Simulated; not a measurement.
Born–Oppenheimer molecular dynamics of C2H6O + H4N (14 atoms, charge 1, multiplicity 1). It starts from a relaxed structure.

The calculation used RKS BLYP-D4/STO-3G.

```
ensemble        : NVT, Langevin thermostat
time step       : 0.25 fs
steps asked     : 400
set temperature : 500 K
friction        : 0.05 /fs
seed            : 575841
```

First frame:

```xyz
14
Properties=species:S:1:pos:R:3
N -0.230 0.093 -2.127
H -0.974 0.758 -2.495
H -0.686 -0.864 -2.051
H 0.290 0.483 -1.043
H 0.508 0.017 -2.888
C -0.655 -0.450 1.563
C 0.806 -0.165 1.083
O 0.871 0.875 -0.031
H -0.611 -1.209 2.372
H -1.283 -0.851 0.742
H -1.124 0.468 1.974
H 1.292 -1.070 0.645
H 1.443 0.227 1.914
H 0.353 1.689 0.342
```

**Question.** What does the run give?

**Answer.** All steps were run.

* steps done: 400
* time covered: 100 fs
* mean temperature over the second half: 491 K
* spread of the potential energy over the second half: 10.1 meV per atom
* mean potential energy of the second half above the start: 53.9 meV per atom

A run of 0.1 ps of so small a system gives no equilibrium averages. Limits of this set-up: minimal basis.

**Question.** What happens to the structure?

**Answer.** The same pairs are bonded in the first frame and the last. Pairs count as bonded within 1.25 times the sum of covalent radii (0.12 Å more for H–H). The details hang on the random start.

**Question.** How do temperature and energy run in time?

**Answer.** 
```
time (fs)  T (K)  potential energy less start (eV)
        0    464                             0.000
        5    250                             0.416
       10    388                             0.279
       15    373                             0.478
       20    474                             0.513
       25    401                             0.706
       30    698                             0.553
       35    502                             0.966
       40    707                             0.780
       45    651                             0.587
       50    482                             1.038
       55    643                             0.791
       60    433                             0.748
       65    750                             0.478
       70    377                             0.892
       75    371                             0.772
       80    590                             0.617
       85    522                             0.654
       90    480                             0.833
       95    531                             0.518
      100    363                             0.660
```

Time of the run: 6.5 min on 1 thread of Intel(R) Xeon(R) 6975P-C (Granite Rapids), on a shared host, peak memory 0.1 GiB.
